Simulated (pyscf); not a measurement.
One hydrogen abstraction on the doublet surface with elements of a group swapped. ωB97M-D3(BJ)/def2-TZVP, eV, from the separated reactants. Optimised with ωB97X-D3(BJ)/def2-SVP in PySCF.

```csv
step,barrier,reaction energy,imaginary mode (i cm⁻¹)
`[NH][Zr]([NH2])([NH2])[OH]` [doublet] + `[H][H]` → `[NH2][Zr]([NH2])([NH2])[OH]` + `[H]` [doublet],?,?,1229
`[NH][Ti]([NH2])([NH2])[OH]` [doublet] + `[H][H]` → `[NH2][Ti]([NH2])([NH2])[OH]` + `[H]` [doublet],0.36,-0.36,1213
```

### Question
Complete the blanks.

### Answer

- `[NH][Zr]([NH2])([NH2])[OH]` [doublet] + `[H][H]` → `[NH2][Zr]([NH2])([NH2])[OH]` + `[H]` [doublet], barrier: 0.35
- `[NH][Zr]([NH2])([NH2])[OH]` [doublet] + `[H][H]` → `[NH2][Zr]([NH2])([NH2])[OH]` + `[H]` [doublet], reaction energy: -0.35

Each row is the saddle that its search found. Open-shell species with a d-block atom are single-reference here; other states, and whether the spin sits on metal or ligand, were not checked. Elements past Kr carry the def2 core potentials, without spin-orbit coupling.
